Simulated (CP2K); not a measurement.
# C2H2FO− (SMILES C=C([O-])F) at PM6

Aim: the energy change on altering one bond length of C2H2FO− at PM6, from 2 runs. 

Program for the calculation: CP2K 2026.2.

6 further runs of the same task are left out: 2 that didn't finish, 4 set aside as unsound or not needed.

## 1. Starting point

C2H2FO− has 6 atoms, charge -1, and is taken as a singlet. As SMILES, `C=C([O-])F`. The shape is that of a GFN2-xTB optimisation.

Bond lengths: C1–C2 1.341 Å, C2–O3 1.223 Å, C2–F4 1.506 Å, C1–H5 1.075 Å, C1–H6 1.077 Å. Angles: C1–C2–O3 136.6°, C1–C2–F4 110.1°, O3–C2–F4 113.3°, C2–C1–H5 121.9°, C2–C1–H6 119.9°, H5–C1–H6 118.2°.

## 2. A single-point energy at PM6

Contents of job.inp:

```
&GLOBAL
 PROJECT job
 RUN_TYPE ENERGY
 PRINT_LEVEL MEDIUM
&END GLOBAL

&FORCE_EVAL
 METHOD QS
 &DFT
  CHARGE -1
  MULTIPLICITY 1
  &QS
   METHOD PM6
   EPS_DEFAULT 1.0E-10
   &SE
    &COULOMB
     CUTOFF [angstrom] 50
     RC_RANGE [angstrom] 0
    &END COULOMB
    &EXCHANGE
     CUTOFF [angstrom] 50
     RC_RANGE [angstrom] 0
    &END EXCHANGE
   &END SE
  &END QS
  ! no periodic images
  &POISSON
   PERIODIC NONE
   POISSON_SOLVER ANALYTIC
  &END POISSON
  &SCF
   SCF_GUESS ATOMIC
   EPS_SCF 1.0E-07
   MAX_SCF 80
   &DIAGONALIZATION
    ALGORITHM STANDARD
   &END DIAGONALIZATION
   &MIXING
    METHOD DIRECT_P_MIXING
    ALPHA 0.4
   &END MIXING
  &END SCF
  ! extra output
  &PRINT
   &MOMENTS
    PERIODIC F
    REFERENCE COM
    MAX_MOMENT 1
   &END MOMENTS
   &MO ON
    ENERGIES T
    OCCUPATION_NUMBERS T
    NDIGITS 6
    &EACH
     QS_SCF 0
    &END EACH
    ADD_LAST NUMERIC
   &END MO
   &HIRSHFELD OFF
   &END HIRSHFELD
  &END PRINT
 &END DFT
 ! structure
 &SUBSYS
  &CELL
   ABC [angstrom] 9.2 10.8 10.6
   PERIODIC NONE
  &END CELL
  &COORD
   UNIT bohr
   C     -0.5529339     1.2166057    -0.3163213
   C      0.4450494    -0.9356034     0.5756295
   O      0.9569384    -1.8172551     2.6502275
   F      1.0820383    -2.6830143    -1.5776379
   H     -0.8125066     1.5342497    -2.3067320
   H     -1.1185667     2.6850363     0.9748341
  &END COORD
  &TOPOLOGY
   &CENTER_COORDINATES
   &END CENTER_COORDINATES
  &END TOPOLOGY
 &END SUBSYS
&END FORCE_EVAL
```

Command:

```sh
$ OMP_NUM_THREADS=1 cp2k.psmp -i job.inp > job.out 2>&1
```

Standard output:

```text
CP2K| version string:                                       CP2K version 2026.2
[...]
 GLOBAL| Method name                                                        CP2K
[...]
 GLOBAL| Run type                                                         ENERGY
[...]
                             - Atoms:                                          6
[...]
                             - Spherical basis functions:                     18
[...]
 Number of electrons:                                                         24
[...]
     1 P_Mix/Diag. 0.40E+00    0.0     0.77713229       -33.6315781531 -3.36E+01
[...]
    18 DIIS/Diag.  0.50E-07    0.0     0.00000010       -38.0774940106 -6.39E-14
  *** SCF run converged in    18 steps ***
  Core-core repulsion energy [eV]:                           1360.17569314191610
  Core Hamiltonian energy [eV]:                             -1776.85376194231048
  Two-electron integral energy [eV]:                        -1238.92647403472415
  Electronic energy [eV]:                                   -2396.31699895967267
  Total energy [eV]:                                        -1036.14130581775635
  Atomic reference energy [eV]:                              1030.92344347676794
  Heat of formation [kcal/mol]:                              -120.32677362809441
[...]
 SE_DIPOLE| Moment [Debye]          0.28387516      -0.51874353       0.93954186
 SE_DIPOLE| Derivative [a.u.]       0.00000000       0.00000000       0.00000000
 ENERGY| Total FORCE_EVAL ( QS ) energy [hartree]            -38.077494010585170
[...]
```

Wall time 0.2 s (1 thread of Arm Neoverse V2, shared host).

## 3. The distorted shape at the same level

Contents of run.inp:

```
&GLOBAL
  PROJECT run
  RUN_TYPE ENERGY
  PRINT_LEVEL MEDIUM
&END GLOBAL

&FORCE_EVAL
  METHOD QS
  &DFT
    CHARGE -1
    &QS
      METHOD PM6
      EPS_DEFAULT 1.0E-10
      &SE
        &COULOMB
          CUTOFF [angstrom] 50
          RC_RANGE [angstrom] 0
        &END COULOMB
        &EXCHANGE
          CUTOFF [angstrom] 50
          RC_RANGE [angstrom] 0
        &END EXCHANGE
      &END SE
    &END QS
    # cluster boundary conditions
    &POISSON
      PERIODIC NONE
      POISSON_SOLVER ANALYTIC
    &END POISSON
    # SCF settings
    &SCF
      SCF_GUESS ATOMIC
      EPS_SCF 1.0E-07
      MAX_SCF 80
      &DIAGONALIZATION
        ALGORITHM STANDARD
      &END DIAGONALIZATION
      &MIXING
        METHOD DIRECT_P_MIXING
        ALPHA 0.4
      &END MIXING
    &END SCF
    # extra output
    &PRINT
      &MOMENTS
        PERIODIC F
        REFERENCE COM
        MAX_MOMENT 1
      &END MOMENTS
      &MO ON
        ENERGIES T
        OCCUPATION_NUMBERS T
        NDIGITS 6
        &EACH
          QS_SCF 0
        &END EACH
        ADD_LAST NUMERIC
      &END MO
      &HIRSHFELD OFF
      &END HIRSHFELD
    &END PRINT
  &END DFT
  # structure
  &SUBSYS
    # box in angstrom
    &CELL
      ABC 9.2 10.8 10.5
      PERIODIC NONE
    &END CELL
    &COORD
      UNIT bohr
      C     -0.5017450     1.1284405    -0.1088596
      C      0.4962383    -1.0237686     0.7830912
      O      0.9569384    -1.8172551     2.6502275
      F      1.1332272    -2.7711794    -1.3701762
      H     -0.7613177     1.4460846    -2.0992703
      H     -1.0673778     2.5968711     1.1822958
    &END COORD
    &TOPOLOGY
      &CENTER_COORDINATES
      &END CENTER_COORDINATES
    &END TOPOLOGY
  &END SUBSYS
&END FORCE_EVAL
```

Command:

```sh
$ OMP_NUM_THREADS=1 cp2k.psmp -i run.inp > run.out 2>&1
```

Standard output:

```text
CP2K| version string:                                       CP2K version 2026.2
[...]
 GLOBAL| Method name                                                        CP2K
[...]
 GLOBAL| Run type                                                         ENERGY
[...]
                             - Atoms:                                          6
[...]
                             - Spherical basis functions:                     18
[...]
 Number of electrons:                                                         24
[...]
     1 P_Mix/Diag. 0.40E+00    0.0     0.78422832       -33.4272694956 -3.34E+01
[...]
    18 DIIS/Diag.  0.83E-07    0.0     0.00000010       -38.0531194533 -1.49E-13
  *** SCF run converged in    18 steps ***
  Core-core repulsion energy [eV]:                           1391.69628105156380
  Core Hamiltonian energy [eV]:                             -1780.86709462828662
  Two-electron integral energy [eV]:                        -1292.61445361390520
  Electronic energy [eV]:                                   -2427.17432143523911
  Total energy [eV]:                                        -1035.47804038367531
  Atomic reference energy [eV]:                              1030.92344347676794
  Heat of formation [kcal/mol]:                              -105.03150814838413
[...]
 SE_DIPOLE| Moment [Debye]          0.04848994      -0.11647326      -0.03740004
 SE_DIPOLE| Derivative [a.u.]       0.00000000       0.00000000       0.00000000
 ENERGY| Total FORCE_EVAL ( QS ) energy [hartree]            -38.053119453319823
[...]
```

Wall time 0.2 s (1 thread of Arm Neoverse V2, shared host).

## 4. What came out

At PM6:

| quantity | value |
| --- | --- |
| first shape: total energy | -38.07749 Eh |
| first shape: HOMO energy | -3.62 eV |
| first shape: heat of formation | -120.3 kcal/mol |
| distorted shape: total energy | -38.05312 Eh |
| distorted shape: HOMO energy | -3.35 eV |
| distorted shape: heat of formation | -105.0 kcal/mol |
| energy change with the C2–O3 bond shortened from 1.223 to 1.101 Å | 0.663 eV |

**Reading.** With the C2–O3 bond shortened from 1.223 to 1.101 Å the energy rises by 0.66 eV (64.0 kJ/mol). The first shape isn't relaxed at this level, so the change isn't measured from a minimum.
